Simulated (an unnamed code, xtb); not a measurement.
## CH6FN2+: which of two isomers lies lower

Structure I is `N[C@H]([NH3+])F`, a singlet and structure II is `[NH3+]NCF`, a singlet. Both are isolated ions in the gas phase, relaxed with B3LYP-D3(BJ)/def2-SVP; the shapes shown needn't be the lowest conformers.

I (Å):

```xyz
10

C    -2.0233   -0.6143    0.0639
F    -3.1838    0.0426   -0.1928
N    -2.0031   -1.4077    1.1888
N    -1.0291    0.5741    0.2513
H    -2.0755   -2.4081    1.0220
H    -2.5991   -1.1046    1.9590
H    -1.6810   -1.1501   -0.8345
H    -1.0130    1.1924   -0.5739
H    -0.0788    0.2224    0.4353
H    -1.3161    1.1444    1.0619
```

II (Å):

```csv
atom,x (Å),y (Å),z (Å)
C,-0.9756,0.2175,1.1070
F,-0.0740,1.0744,1.6990
N,0.6334,-0.1063,-0.5969
N,-0.2747,-0.7576,0.3104
H,1.2252,-0.8062,-1.0701
H,1.2402,0.5993,-0.1322
H,0.0924,0.3746,-1.3351
H,0.2804,-1.3953,0.8875
H,-1.5444,-0.3350,1.8696
H,-1.6587,0.8083,0.4745
```

Question: Estimate E(II) − E(I) at the level CCSD(T)/def2-TZVP.

Answer: Calculated at CCSD(T)/def2-TZVP: E(II) − E(I) = +33.0 kcal/mol, so structure I lies lower.

The same difference at several levels:

| level | geometry | E(II) − E(I) (kcal/mol) | departure from the last row (kcal/mol) | job, with rough time for the two |
| --- | --- | --- | --- | --- |
| GFN2-xTB | GFN2-xTB | +23.0 | −10.0 | optimisation |
| HF/STO-3G | GFN2-xTB | +26.5 | −6.6 | single point, 0.36 s |
| r2SCAN-D4/def2-SVP | GFN2-xTB | +35.7 | +2.6 | single point, 3.2 s |
| B3LYP-D3(BJ)/def2-SVP | B3LYP-D3(BJ)/def2-SVP | +33.8 | +0.7 | optimisation, 24 s |
| HF/def2-TZVP | B3LYP-D3(BJ)/def2-SVP | +33.0 | 0.0 | part of the CCSD(T) run |
| MP2/def2-TZVP | B3LYP-D3(BJ)/def2-SVP | +34.7 | +1.7 | part of the CCSD(T) run |
| CCSD(T)/def2-TZVP | B3LYP-D3(BJ)/def2-SVP | +33.0 |  | single point, 94 s |

As drawn, II has 1 N–N, 1 C–H in place of 1 C–N, 1 N–H.

None of the levels shown reverses the order. The largest departure from CCSD(T)/def2-TZVP is that of GFN2-xTB, 10.0 kcal/mol.

With harmonic frequencies from B3LYP-D3(BJ)/def2-SVP (ideal gas, rigid rotor, one conformer each, 298.15 K, 1 atm): the zero-point term adds +0.7 kcal/mol; ΔH is +33.6 and ΔG +33.7 kcal/mol.

The correlated steps freeze 4 core orbitals. Codes used: unnamed code, xtb 6.7.1; the last row on 2 threads of Arm Neoverse V1 on a shared host.
